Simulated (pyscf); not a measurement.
Optimised with ωB97X-D3(BJ)/def2-SVP in PySCF.

Problem. Estimate by transition-state theory the rate constant of HS–GeH₃ (SMILES [SH][GeH3]) + H• (SMILES [H]) → HS–GeH₂• (SMILES [SH][GeH2]) + H₂ (SMILES [H][H]) (doublet surface; Ge–H broken, H–H formed) at 900 K, with ωB97M-D3(BJ)/def2-TZVP energies (ideal gas, 1 atm, RRHO with modes under 100 cm⁻¹ raised to 100, one conformer, R ln 2 for chiral ones without a mode under 150 cm⁻¹; no tunnelling).

Solution. The electronic barrier is 2.7 kcal/mol and the thermal terms add +17.6, so ΔG‡ = 20.3 kcal/mol. With k_BT/h = 1.88e+13 s⁻¹ and RT = 1.788 kcal/mol, and a volume of 1.23e-19 cm³ per molecule at 1 atm, k = 2.8e-11 cm³ molecule⁻¹ s⁻¹. Wigner's tunnelling factor for 690i cm⁻¹ would be 1.05. A shift of 1 kcal/mol in the barrier changes k by a factor 1.7. This is the saddle that the search found; another between the same sides may lie lower. The angle at the transferred H is 179°. Elements up to Kr have no core potential and no relativistic terms here.
